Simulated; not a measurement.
Calculated with an electronic-structure code (gas phase, PBE0-D4/def2-TZVP geometries, no zero-point term in ΔE). CBS: MP2 limit from def2 TZ/QZ plus the TZ coupled-cluster correction, frozen cores. This one scheme is used for every species. DFT in def2-TZVPP. Each species was taken in one conformer, which may not be the lowest.

Consider the formal hydrolysis of a C–F bond: `CCOC(F)F` + H₂O → `CCOC(O)F` + H–F.

| level | ΔE (kJ/mol) | difference from CCSD(T)/CBS |
| --- | --- | --- |
| r2SCAN-D4 | 7.9 | 5.7 |
| PBE0-D4 | 3.3 | 1.1 |
| B2PLYP | 6.6 | 4.4 |
| PBE | 6.7 | 4.5 |
| HF/def2-TZVPP | 14.3 | 12.1 |
| SCS-MP2/def2-TZVPP | 3.1 | 0.9 |
| CCSD(T)/def2-TZVPP | 2.1 | -0.1 |
| MP2/def2-QZVPP | 0.0 | -2.2 |
| SCS-MP2/def2-QZVPP | 3.3 | 1.1 |
| CCSD/CBS(def2) | 3.8 | 1.6 |
| CCSD(T)/CBS | 2.2 | 0 |

Largest T1 diagnostic among the species: 0.011.

In def2-TZVPP, CCSD(T) changes the Hartree–Fock value by −12.2 kJ/mol (the triples alone add −1.6 kJ/mol) and MP2 changes it by −14.7 kJ/mol. The D4 term adds −4.7 kJ/mol with B3LYP and −2.6 kJ/mol with PBE0; it sums over pairs of atoms, weighted by their polarisabilities, and B3LYP, whose exchange is more repulsive, gets the larger term.

B3LYP here is the variant with VWN-RPA as its local correlation; programs differ in this.

CCSD(T)/CBS has its own doubt, a few kJ/mol and more with outer-core shells, so smaller differences from it don't rank the levels.

Wall-clock times of runs on species here (2 to 13 atoms): PBE0-D4/def2-TZVPP single point (4 runs), 0.15 to 3.3 s each on 2 to 4 threads, plus one NVIDIA H100 GPU for one of the runs; MP2/def2-QZVPP single point (2 runs), 2.7 to 33 s each on 2 to 4 threads, plus one NVIDIA H100 GPU for one of the runs. The processor was AMD EPYC 7R13 (where recorded). Some hosts and some GPUs were shared with other jobs. The program was a development build.
